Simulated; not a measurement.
The input (input.yaml):

```yaml
crystal:
  periodic: [false, false, false]
  atoms:
    - { symbol: B, position_ang: [0.0, 0.0, 0.0] }
    - { symbol: "N", position_ang: [1.0346, 0.0, 1.4114] }
    - { symbol: H, position_ang: [0.1576, -0.2713, 1.9414] }
    - { symbol: H, position_ang: [1.9116, 0.2713, 1.9414] }
    - { symbol: H, position_ang: [1.3899, 0.0, -0.0116] }
    - { symbol: C, position_ang: [-1.3856, 0.0, -0.8] }
    - { symbol: H, position_ang: [-1.9458, -0.9305, -0.5708] }
    - { symbol: H, position_ang: [-1.9898, 0.8797, -0.4946] }
    - { symbol: H, position_ang: [-1.1839, 0.0508, -1.8903] }
basis:
  gaussian: { orbitals: "6-31G*" }
hamiltonian:
  xc: b3lyp
  dispersion: d4
relax:
  f_tol: 0.15
  max_steps: 25
  restrain:
    - { distance: [1, 4], at: 2.26, k: 30.0 }
    - { distance: [0, 1], at: 1.55, k: 30.0 }
    - { distance: [0, 4], at: 1.19, k: 30.0 }
output:
  orbitals: {}
```

Launched with:

```bash
$ dft run input.yaml --threads 1 --pin off --max-ram 2048MiB --backend cpu --events-out ev --progress --plain --runs-dir out
```

Hardware: 1 thread of AMD EPYC 7R43 64-Core Processor (Zen 3), with other jobs on the host.

Problem. Roughly how long does this run take, and how much memory?

Solution. 16 s, with a peak of 0.14 GiB, for 7 ionic steps.
